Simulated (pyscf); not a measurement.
# Four-centre exchange: `[NH2][NH2]` + `[H][H]` → `[NH3]` + `[NH3]`

Gas phase, singlet surface, charge 0. Bonds broken: N1–N2, H7–H8. Bonds formed: N1–H7, N2–H8. Structures and frequencies: ωB97X-D3(BJ)/def2-SVP in PySCF.

Transition state (Å):

```xyz
8

N     -1.0815    -0.7537    -0.7352
N     -0.9337     0.8656     0.5508
H     -1.1159    -1.7770    -0.6244
H     -1.9424    -0.4174    -1.1667
H     -0.5718     0.1633     1.2081
H     -0.1064     1.3953     0.2384
H     -0.2973    -0.3463    -1.2875
H      0.1501     1.0961    -1.3256
```

One imaginary mode, 1066i cm⁻¹; descent along it reached the two sides named.

| bond | change | reactant side (Å) | saddle | product side |
|---|---|---|---|---|
| N1–N2 | breaks | 1.412 | 2.073 | 3.2 |
| H7–H8 | breaks | 0.765 | 1.511 | 4.3 |
| N1–H7 | forms | 2.460 | 1.042 | 1.020 |
| N2–H8 | forms | 3.7 | 2.179 | 1.021 |

Electronic energies relative to the separated reactants (kcal/mol):

```json
[
 {"level": "ωB97X-D3(BJ)/def2-TZVP", "barrier": "105.4", "reaction energy": "-44.9", "reverse barrier": "150.3"},
 {"level": "PBE/def2-TZVP", "barrier": "82.7", "reaction energy": "-44.5", "reverse barrier": "127.2"},
 {"level": "r²SCAN/def2-TZVP", "barrier": "90.2", "reaction energy": "-46.3", "reverse barrier": "136.5"},
 {"level": "B3LYP-D3(BJ)/def2-TZVP", "barrier": "91.9", "reaction energy": "-45.3", "reverse barrier": "137.2"},
 {"level": "PBE0-D3(BJ)/def2-TZVP", "barrier": "96.7", "reaction energy": "-45.4", "reverse barrier": "142.1"},
 {"level": "M06-2X/def2-TZVP", "barrier": "107.1", "reaction energy": "-44.6", "reverse barrier": "151.7"},
 {"level": "ωB97M-D3(BJ)/def2-TZVP", "barrier": "100.0", "reaction energy": "-46.3", "reverse barrier": "146.3"},
 {"level": "HF/def2-TZVP", "barrier": "127.9", "reaction energy": "-48.5", "reverse barrier": "176.4"}
]
```

With ωB97M-D3(BJ)/def2-TZVP energies and thermal terms (ideal gas, 1 atm, RRHO with modes under 100 cm⁻¹ raised to 100, one conformer, R ln 2 for chiral ones without a mode under 150 cm⁻¹), in kcal/mol:

```tsv
T (K)	ΔH‡	ΔG‡	ΔH	ΔG
298	98.6	105.4	-43.0	-44.3
600	98.5	112.3	-43.6	-45.4
900	98.8	119.2	-44.5	-46.2
1200	99.2	125.9	-45.3	-46.6
```

From the product side, NH₂• + H• lies, by one bond made or cut, 32.0 kcal/mol under this saddle at ωB97M-D3(BJ)/def2-TZVP. The same reactants have a lower saddle, for a hydrogen exchange that gives back H₂N–NH₂ + H₂ (barrier +58.6 kcal/mol at ωB97M-D3(BJ)/def2-TZVP, against +100.0 kcal/mol here). This is the saddle that the search found; another between the same sides may lie lower. The saddle and all barriers here are for the restricted (closed-shell) solution, which is unstable towards spin polarisation: at this geometry a spin-polarised solution lies lower. Biradical character is likely, and the barriers are probably well too high, so they shouldn't be read as those of the real reaction.
